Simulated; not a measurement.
System: sum formula AlHCl$_{2}$, net charge 0, singlet state. 
Coordinates optimised at B3LYP-D3(BJ)/def2-TZVP:
SMILES: [Cl][AlH][Cl]
```xyz
4

Cl     1.7940    -0.3221     0.1268
Al     0.0004     0.6802    -0.2572
Cl    -1.7944    -0.3237     0.1174
H      0.0012     2.1366    -0.8077
```


Quantity: enthalpy of formation at 298 K (from the atomisation energy, B3LYP-D3(BJ)/def2-TZVP harmonic zero-point and thermal terms from the program, and the atoms' enthalpies of formation in the G2/97 table; no spin-orbit terms, and no core term in the frozen-core levels), in kJ/mol. Valence correlation only, unless marked. Open shells are spin-unrestricted. Spin-orbit coupling is left out. Non-relativistic. The coupled-cluster limit lacks core correlation, which all-electron functionals hold. Basis-set limits of correlation are two-point, X^-3; Hartree-Fock from the larger set (for Q and 5 zeta extrapolated as (X+1)exp(-9√X)).

```csv
level,program,enthalpy of formation at 298 K (kJ/mol)
SVWN5/def2-TZVPD,unnamed code,-479.0
BLYP/def2-TZVPD,unnamed code,-306.8
```

Q: Predict the CCSD(T)/CBS(cc-pV(Q+d)Z,cc-pV(5+d)Z) result.

A: -380.4 kJ/mol, so BLYP/def2-TZVPD differs from it by 73.6 kJ/mol.
